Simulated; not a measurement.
# Antiferromagnetic (type II) rock-salt NiO: band gap by level of theory

No measured gap is used here.

```json
[
 {"level (code)": "LDA", "value (eV)": "[?]", "cell (Å³/atom)": "9.06"},
 {"level (code)": "PBE", "value (eV)": "0.94 (indirect)", "cell (Å³/atom)": "9.06"},
 {"level (code)": "PBEsol", "value (eV)": "[?]", "cell (Å³/atom)": "9.06"},
 {"level (code)": "RPBE", "value (eV)": "1.03 (indirect)", "cell (Å³/atom)": "9.06"},
 {"level (code)": "PBEsol-D3(BJ)", "value (eV)": "0.74 (indirect)", "cell (Å³/atom)": "8.66"},
 {"level (code)": "r²SCAN", "value (eV)": "2.36 (indirect)", "cell (Å³/atom)": "9.06"},
 {"level (code)": "HSE06", "value (eV)": "[?]", "cell (Å³/atom)": "9.06"},
 {"level (code)": "LC-ωPBE", "value (eV)": "9.69 (indirect)", "cell (Å³/atom)": "8.95"},
 {"level (code)": "Hartree–Fock", "value (eV)": "14.27 (indirect)", "cell (Å³/atom)": "9.06"}
]
```

Problem. Fill in the missing entries.

Solution. 
- LDA, value (eV): 0.41 (indirect)
- PBEsol, value (eV): 0.72 (indirect)
- HSE06, value (eV): 4.54 (indirect)

Computed values are for a static lattice. Spin-polarised runs: LDA (opposed moments), PBE (opposed moments), PBEsol (opposed moments), RPBE (opposed moments), PBEsol-D3(BJ) (opposed moments), r²SCAN (opposed moments), HSE06 (opposed moments), LC-ωPBE (opposed moments), Hartree–Fock (opposed moments). Values are at the measured cell; PBEsol-D3(BJ) at the level's own relaxed cell; LC-ωPBE at the level's own relaxed cell. Cutoffs and k meshes differ between the levels. The program's density-functional and Hartree–Fock values are scalar-relativistic unless marked +SOC, with PAW data made under PBE.
